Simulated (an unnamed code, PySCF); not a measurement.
Dimer: CH4 (SMILES C) (first 5 atoms) with CH4 (SMILES C); geometry from B3LYP-D3(BJ)/def2-TZVP, rigid monomers moved along the line of their centres of mass till C1···C6 is 3.31 Å.
(charge 0, multiplicity 1):
```xyz
10

C      0.042    -0.112     0.065
H     -0.064    -1.093     0.525
H      0.079    -0.219    -1.018
H     -0.807     0.511     0.341
H      0.962     0.354     0.416
C     -0.034     0.090     3.368
H     -0.250     1.053     2.909
H     -0.785    -0.635     3.058
H      0.950    -0.250     3.049
H     -0.050     0.191     4.452
```

Interaction energies are E(AB) − E(A) − E(B) at the monomers' geometry in the complex; basis-set methods are counterpoise corrected.

Frozen-core correlation. CBS(a, b) extrapolates the correlation energy as X⁻³ and adds the Hartree–Fock energy of set b.

Run with the unnamed code with Gaussian orbitals; PySCF for the dispersion terms.

PBE/def2-TZVPPD gives 2.7 kJ/mol for the interaction energy.

Task: How do the other levels lie against it? Give each less PBE: PBE-D3(BJ)/def2-TZVPPD, r2SCAN/def2-TZVPPD, PBE0/def2-TZVPPD, wB97M-V/def2-TZVPPD, MP2/CBS(aug-cc-pVDZ, aug-cc-pVTZ), MP2/CBS(aug-cc-pVDZ, aug-cc-pVTZ) + ΔCCSD(T)/aug-cc-pVDZ.

Result: PBE-D3(BJ)/def2-TZVPPD -3.7; r2SCAN/def2-TZVPPD -2.0; PBE0/def2-TZVPPD 0.0; wB97M-V/def2-TZVPPD -3.0; MP2/CBS(aug-cc-pVDZ, aug-cc-pVTZ) -3.4; MP2/CBS(aug-cc-pVDZ, aug-cc-pVTZ) + ΔCCSD(T)/aug-cc-pVDZ -3.7 kJ/mol. 0 of 6 lie above PBE; the widest gap is to MP2/CBS(aug-cc-pVDZ, aug-cc-pVTZ) + ΔCCSD(T)/aug-cc-pVDZ.
